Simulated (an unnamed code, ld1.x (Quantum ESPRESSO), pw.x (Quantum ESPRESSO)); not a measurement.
## Ra (Z = 88) (fcc): variants of one PAW potential in the solid

Ra (Z = 88), PAW, made with ld1.x (Quantum ESPRESSO) 7.5 (PBEsol, scalar-relativistic). Core [Xe] 4f14 5d10, reference 6s2 6p6 6d0 7s1.5 7p0 (charge +0.5). Waves: 6s (bound): rcut 2.35, rcutus 2.75 bohr; 7s (bound): rcut 2.35, rcutus 2.75 bohr; 6p (bound): rcut 2.70, rcutus 2.90 bohr; 7p (bound, empty): rcut 2.70, rcutus 2.90 bohr; 6d (bound, empty): rcut 3.55, rcutus 4.50 bohr; 6d channel at 2.45 Ry: rcut 3.55, rcutus 4.50 bohr. Local part: all-electron potential smoothed inside 2.15 bohr (lloc = -1). Core correction: Bessel-smoothed model core, default radius (core density twice the valence density). Augmentation charge: GAUSS, radius 2.55 bohr.

Crystal test: fcc Ra in pw.x 7.5, no spin, 9³ k-points, Fermi–Dirac smearing 0.01 Ry, cutoffs set for each file from its atomic test. The reference is all-electron LAPW (unnamed code) with the same functional, mesh and smearing; V0 and B0 come from Birch–Murnaghan fits to the pressures at five volumes. Errors are pseudo minus all-electron; Δ is the rms difference of the E(V) curves that follow from these fits, minima aligned, over ±6 % about the mean V0. Mesh and smearing are coarse, so the numbers serve the comparison and aren't converged zero-temperature values; the lattice is a test structure that the element need not adopt.

All-electron: a0 = 6.389 Å (V0 = 65.19 Å³/atom), B0 = 7.8 GPa.

1 further variants are left out: they gave no file fit for a test, a broken result, the same result as the base, or pressures whose basis-set error rivals the error shown.

A dash in a converged row means that the minimum lies outside the volumes sampled.

| change | cutoffs (Ry) | pw.x | a0 (Å) | a0 error (%) | B0 error (%) | Δ (meV/atom) | mean pressure error (GPa) |
| --- | --- | --- | --- | --- | --- | --- | --- |
| base | 40/320 | converged | 6.381 | -0.11 | +0.5 | 0.4 | -0.02 |
| local potential all-electron potential smoothed inside 3.72 bohr (lloc = -1) | 40/320 | converged | 6.432 | +0.68 | +3.6 | 2.4 | +0.14 |
| local potential all-electron potential smoothed inside 2.20 bohr (lloc = -1) | 40/320 | converged | 6.383 | -0.08 | +0.6 | 0.3 | -0.02 |
| reference 6s2 6p6 6d1 7s1 7p0 | 40/320 | converged | 6.382 | -0.10 | +0.7 | 0.3 | -0.02 |

**Question.** Give the row for: waves 6p (bound): rcut 1.96, rcutus 2.08 bohr; 7p (bound): rcut 1.96, rcutus 2.08 bohr.

**Answer.** pw.x: converged; mean pressure error (GPa): -0.07.

Cost: 5 of the runs behind this took 2.3 to 4.1 s of wall time each (median 2.8 s), on one thread of Arm Neoverse V1. The hosts were shared with other jobs, which can slow a run.
